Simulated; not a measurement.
## How the surface energy of the (111) face (lowest termination tried) of fluorite CeO2 moves with the method

No measured value is used here.

| level (code) | value (J/m²) |
|---|---|
| PBE | 0.67 |
| PBEsol | 0.81 |
| r²SCAN | … |

Task: Complete the blanks.

Result: 
- r²SCAN, value (J/m²): 0.86

Computed faces are unreconstructed. Each level is taken at its own relaxed cell. The program's density-functional and Hartree–Fock values are scalar-relativistic unless marked +SOC, with PAW data made under PBE.
